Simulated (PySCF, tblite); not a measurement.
# C₂H₂F₂: changes of charge, electronic excitations, EPR parameters, part 4 of 4

tblite 0.8.0 and PySCF 2.14.0. Atoms count from 0.

### Step 32. Single point (C2H2F2+ (doublet), [CH2]C(F)=[F+]): B3LYP-D3(BJ)/MINI

Geometry: PBE0-D3(BJ)/def2-SVP.

The job: settings as JSON, then the geometry in Å.

```
{"job": {"kind": "sp", "xc": "B3LYP", "basis": "MINI", "d3": "d3bj", "grid": 2}, "charge": 1, "multiplicity": 2}
C      0.646728    -0.383169    -0.062899
C     -0.565366     0.339918     0.028283
F     -1.680927    -0.227807     0.079857
F     -0.595409     1.591862     0.061412
H      1.593546     0.166734    -0.103843
H      0.613542    -1.478007    -0.089768
```

Output:

```text
final grid: 56368 points
cycle   1  E = -274.6213137141  dE = -5.716e-03  |g| = 1.591e-01  |ddm| = 6.119e-01
cycle   2  E = -274.6158995212  dE =  5.414e-03  |g| = 1.760e-01  |ddm| = 6.048e-01
cycle   3  E = -274.6390927827  dE = -2.319e-02  |g| = 6.742e-03  |ddm| = 3.374e-01
cycle   4  E = -274.6391338725  dE = -4.109e-05  |g| = 1.654e-03  |ddm| = 1.504e-02
cycle   5  E = -274.6391369714  dE = -3.099e-06  |g| = 8.878e-04  |ddm| = 5.553e-03
cycle   6  E = -274.6391375555  dE = -5.841e-07  |g| = 2.304e-04  |ddm| = 1.741e-03
cycle   7  E = -274.6391376062  dE = -5.072e-08  |g| = 7.632e-05  |ddm| = 7.488e-04
cycle   8  E = -274.6391376098  dE = -3.651e-09  |g| = 2.389e-05  |ddm| = 1.319e-04
converged SCF energy = -274.6391376098
```

Wall time 1.1 s (1 thread of Intel Xeon at 2.70GHz, shared host).

A normal end doesn't make this result sound: the basis MINI is minimal.

### Step 33. Single point (C2H2F2− (doublet)): B3LYP-D3(BJ)/MINI

Geometry: PBE0-D3(BJ)/def2-SVP, that of another charge or spin state.

The job: settings as JSON, then the geometry in Å.

```
{"job": {"kind": "sp", "xc": "B3LYP", "basis": "MINI", "d3": "d3bj", "grid": 2}, "charge": -1, "multiplicity": 2}
C      0.641440    -0.352771    -0.050300
C     -0.515665     0.285766     0.027303
F     -1.691030    -0.291100     0.083247
F     -0.654008     1.588556     0.060130
H      1.568383     0.215830    -0.092157
H      0.656608    -1.440685    -0.071912
```

Output:

```text
final grid: 56368 points
cycle   1  E = -275.0058675565  dE = -1.810e-02  |g| = 1.143e-01  |ddm| = 5.543e-01
cycle   2  E = -275.0095772996  dE = -3.710e-03  |g| = 9.019e-02  |ddm| = 3.449e-01
cycle   3  E = -275.0151021795  dE = -5.525e-03  |g| = 5.343e-03  |ddm| = 1.577e-01
cycle   4  E = -275.0151263299  dE = -2.415e-05  |g| = 1.494e-03  |ddm| = 1.364e-02
cycle   5  E = -275.0151278087  dE = -1.479e-06  |g| = 2.486e-04  |ddm| = 2.511e-03
cycle   6  E = -275.0151279001  dE = -9.143e-08  |g| = 2.253e-05  |ddm| = 8.551e-04
cycle   7  E = -275.0151279010  dE = -8.791e-10  |g| = 4.729e-06  |ddm| = 8.663e-05
converged SCF energy = -275.0151279010
```

Wall time 1.1 s (1 thread of Intel Xeon at 2.70GHz, shared host).

It converged, yet the result is unsound: the basis MINI is minimal.

### Step 34. Single point (C₂H₂F₂): B3LYP-D3(BJ)/MINI

Geometry: PBE0-D3(BJ)/def2-SVP, that of another charge or spin state.

The job: settings as JSON, then the geometry in Å.

```
{"job": {"kind": "sp", "xc": "B3LYP", "basis": "MINI", "d3": "d3bj", "grid": 2}, "charge": 0, "multiplicity": 1}
C      0.704858    -0.203076     0.215590
C     -0.568678     0.181845    -0.319398
F     -1.587316    -0.752216    -0.100548
F     -1.059863     1.389068     0.188531
H      1.474720     0.576458     0.089916
H      1.048625    -1.181459    -0.159965
```

Output:

```text
coarse grid: 5584 points
cycle   1  E = -274.8930372542  dE =  4.217e-01  |g| = 6.307e-01  |ddm| = 3.501e+00
cycle   2  E = -274.7077712816  dE =  1.853e-01  |g| = 9.420e-01  |ddm| = 2.316e+00
cycle   3  E = -275.0181243864  dE = -3.104e-01  |g| = 2.415e-01  |ddm| = 1.764e+00
cycle   4  E = -275.0436503733  dE = -2.553e-02  |g| = 1.115e-02  |ddm| = 4.970e-01
cycle   5  E = -275.0436966364  dE = -4.626e-05  |g| = 3.926e-03  |ddm| = 1.974e-02
cycle   6  E = -275.0437036955  dE = -7.059e-06  |g| = 4.167e-04  |ddm| = 8.028e-03
final grid: 56368 points
cycle   7  E = -275.0956674468  dE = -5.732e-06  |g| = 1.257e-03  |ddm| = 9.087e-03
cycle   8  E = -275.0956663586  dE =  1.088e-06  |g| = 2.135e-03  |ddm| = 4.685e-03
cycle   9  E = -275.0956678916  dE = -1.533e-06  |g| = 5.378e-04  |ddm| = 4.005e-03
cycle  10  E = -275.0956680122  dE = -1.206e-07  |g| = 3.646e-05  |ddm| = 1.020e-03
cycle  11  E = -275.0956680129  dE = -6.947e-10  |g| = 1.017e-05  |ddm| = 9.895e-05
converged SCF energy = -275.0956680129
```

Run time: 0.67 s. Hardware: 1 thread of Intel Xeon at 2.70GHz, shared host.

The run ended normally, but its values are not to be used for the molecule: the basis MINI is minimal.

### Step 35. Single point (C₂H₂F₂− (doublet), [CH2][C-](F)F): B3LYP-D3(BJ)/MINI

Geometry: PBE0-D3(BJ)/def2-SVP.

Settings changed since step 34:

```diff
@@ -1,2 +1,2 @@
-{"job": {"kind": "sp", "xc": "B3LYP", "basis": "MINI", "d3": "d3bj", "grid": 2}, "charge": 0, "multiplicity": 1}
+{"job": {"kind": "sp", "xc": "B3LYP", "basis": "MINI", "d3": "d3bj", "grid": 2}, "charge": -1, "multiplicity": 2}
 C      0.704858    -0.203076     0.215590
```

Output:

```text
final grid: 56368 points
cycle   1  E = -275.1099821917  dE = -1.440e-02  |g| = 1.131e-01  |ddm| = 5.288e-01
cycle   2  E = -275.1113514441  dE = -1.369e-03  |g| = 1.066e-01  |ddm| = 3.757e-01
cycle   3  E = -275.1195456318  dE = -8.194e-03  |g| = 8.098e-03  |ddm| = 1.947e-01
cycle   4  E = -275.1196034973  dE = -5.787e-05  |g| = 3.646e-03  |ddm| = 2.540e-02
cycle   5  E = -275.1196127761  dE = -9.279e-06  |g| = 3.265e-04  |ddm| = 5.830e-03
cycle   6  E = -275.1196129503  dE = -1.743e-07  |g| = 6.007e-05  |ddm| = 1.368e-03
cycle   7  E = -275.1196129563  dE = -5.958e-09  |g| = 4.580e-06  |ddm| = 2.889e-04
converged SCF energy = -275.1196129563
```

Wall time 1 s (1 thread of Intel Xeon at 2.70GHz, shared host).

It converged, yet the result is unsound: the basis MINI is minimal.

### Step 36. Changes of charge: B3LYP-D3(BJ)/MINI

This step combines the energies above: geometries from PBE0-D3(BJ)/def2-SVP, zero-point and thermal terms from PBE0-D3(BJ)/def2-SVP.

The job: settings as JSON, then the geometry in Å.

```
{"job": {"kind": "rx", "dirs": [1, -1], "geom": {"xc": "PBE0", "basis": "def2-SVP", "d3": "d3bj", "grid": 1}, "hess": 1, "level": {"xc": "B3LYP", "basis": "MINI", "d3": "d3bj"}}, "charge": 0, "multiplicity": 1}
C      0.641440    -0.352771    -0.050300
C     -0.515665     0.285766     0.027303
F     -1.691030    -0.291100     0.083247
F     -0.654008     1.588556     0.060130
H      1.568383     0.215830    -0.092157
H      0.656608    -1.440685    -0.071912
```

Output (the driver's rows laid out field by field):

```text
ionisation and electron attachment, B3LYP-D3(BJ)/MINI // PBE0-D3(BJ)/def2-SVP

row 1
  change                  oxidation
  charge                  1
  multiplicity            2
  vertical_ev             12.3487
  vertical_s2             0.753
  formula                 C2H2F2
  smiles                  [CH2]C(F)=[F+]
  kept                    yes
  pieces                  1
  point_group             C2v
  adiabatic_electronic_ev 12.3834
  adiabatic_ev            12.3678
  free_energy_ev          12.3465
  s2                      0.752
  bonds_moved             0 1 1.324 1.414; 1 3 1.311 1.253; 1 2 1.31 1.253; 0 4 1.088 1.096
  vertical_back_ev        11.6346
  relaxation_parent_ev    0.7488
  relaxation_ion_ev       -0.0348
  reorganisation_ev       0.714
  faults                  relaxed_structure_higher_than_vertical

row 2
  change                  reduction
  charge                  -1
  multiplicity            2
  vertical_ev             -2.1522
  vertical_s2             0.751
  formula                 C2H2F2
  smiles                  [CH2][C-](F)F
  kept                    yes
  pieces                  1
  point_group             Cs
  adiabatic_electronic_ev 0.691
  adiabatic_ev            0.8179
  free_energy_ev          0.8668
  s2                      0.752
  bonds_moved             0 1 1.324 1.434; 1 2 1.31 1.399; 1 3 1.311 1.399; 0 5 1.088 1.103
  vertical_back_ev        0.6516
  relaxation_parent_ev    -0.0394
  relaxation_ion_ev       2.8432
  reorganisation_ev       2.8038
  faults                  relaxed_structure_higher_than_vertical
```

Run time: 6.9 s. Hardware: 1 thread of Intel Xeon at 2.70GHz, shared host.

Diagnosis: the input is at fault (the basis is minimal or nearly so), so its values are no properties of the molecule.

### Step 37. What came out

This closing draws on all 4 parts.

```
                                     quantity                                                                          value
    strongest single infrared mode (GFN2-xTB)                                                          1201 cm⁻¹, 288 km/mol
                 zero-point energy (GFN2-xTB)                                                                  22.1 kcal/mol
                                  point group                                                                            C2v
         rotational constants (main isotopes)                                                         11.09, 10.47, 5.39 GHz
ionisation energy (B3LYP-D3(BJ)/ma-def2-TZVP)                                          vertical 10.42 eV, adiabatic 10.12 eV
electron affinity (B3LYP-D3(BJ)/ma-def2-TZVP)  vertical -0.84 eV, adiabatic -0.78 eV (unbound: the value hangs on the basis)
              lowest singlet (PBE0/def2-SVPD)                                                    7.21 eV (172 nm), f = 0.039
     brightest single state of those computed                                                    state 2, 7.94 eV, f = 0.351
                                         runs                                             0 failed, 8 ended on unsound input
```

**Reading.** No mode is imaginary among the 12: a minimum at this level. The strongest single mode, at 1201 cm⁻¹, moves mainly C1. GFN2-xTB is a fitted tight-binding method: band positions and strengths are rough. Its intensities can rank the bands wrongly. The optimisation took 6 steps and gained 0.026 eV; among the close pairs (by a distance rule), C0–H4 changed most, from 1.072 to 1.088 Å (PBE0/def2-SVP). At B3LYP-D3(BJ)/ma-def2-TZVP, relaxation with the zero-point term after oxidation moves the energy taken up from 10.42 eV (vertical) to 10.12 eV (adiabatic, with zero-point energy). At B3LYP-D3(BJ)/ma-def2-TZVP, relaxation with the zero-point term after reduction moves the energy given off from -0.84 eV (vertical) to -0.78 eV (adiabatic, with zero-point energy). The driver flags rows whose values are rough: a relaxed structure above the vertical one (reduction). The first singlet state (HOMO→LUMO+1 0.99) lies at 7.21 eV and is weak; of the 6 states computed, the strongest absorption comes from state 2 at 7.94 eV. States above −ε(HOMO) lie where TDDFT describes them poorly and they hang on the basis; the brightest is among them.
